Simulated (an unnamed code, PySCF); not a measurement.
Gas-phase reaction (SMILES): CCC(C)CC + 4 C (CH4) → 5 CC (C2H6); bond separation energy.

Each molecule is optimised on its own at B3LYP-D3(BJ)/def2-TZVP (unnamed code), one conformer each, not searched for the lowest. Cores are frozen in the correlated levels unless marked. Spin-orbit coupling is left out. Non-relativistic. CBS(X,Y): correlation extrapolated as X^-3; Hartree-Fock from the larger set. [CCSD(T)-MP2]/basis is that difference in the basis named. Thermal terms are rigid-rotor harmonic-oscillator values from B3LYP-D3(BJ) frequencies (PySCF) at 298.15 K and 1 atm. 1 Eh = 627.5095 kcal/mol.

```tsv
species	E, RI-MP2/CBS(cc-pVTZ,cc-pVQZ)+[CCSD(T)-MP2]/cc-pVTZ (unnamed code) (Eh)	E, PBE/def2-TZVPD (unnamed code) (Eh)	H - E (Eh)	G - E (Eh)
CCC(C)CC	-236.76011	-236.80994	0.19753	0.15603
C (CH4)	-40.46125	-40.46301	0.04840	0.02728
CC (C2H6)	-79.71807	-79.73096	0.07887	0.05302
```

### Question
Work out ΔE and ΔH, ΔG, ΔS and the equilibrium constant at 298.15 K at the first level, then ΔH at the second.

### Answer

1. ΔE = [5×(-79.71807)] - [(-236.76011) + 4×(-40.46125)] = 0.01476 Eh = 9.3 kcal/mol at RI-MP2/CBS(cc-pVTZ,cc-pVQZ)+[CCSD(T)-MP2]/cc-pVTZ.
2. The terms H - E add up to 0.00322 Eh, so ΔH = (0.01476 + (0.00322))×627.5095 = 11.3 kcal/mol.
3. The terms G - E add up to -0.00005 Eh, so ΔG = 9.2 kcal/mol, and ΔS = (0.00322 - (-0.00005))×627509.5/298.15 = 6.9 cal/(mol K).
4. log10 K = -ΔG/(RT ln 10) = -6.7, with RT ln 10 = 1.3642 kcal/mol.
5. At PBE/def2-TZVPD the same steps give ΔE = 4.5 and ΔH = 6.5 kcal/mol, a shift of -4.8 from the first level.
6. Tabulated enthalpies of formation (CCC(C)CC -41.1 kcal/mol, CRC Handbook; C (CH4) -17.8 kcal/mol, ATcT 1.112; CC (C2H6) -20.0 kcal/mol, ATcT 1.112) give ΔH = 12.3, so the errors are -1.0 and -5.8 kcal/mol; the tables hold anharmonic motion, scalar relativity, and any other conformers, which both levels lack, and core correlation, which the frozen-core level lacks. G2/97 and CRC values are older and not checked against later work.
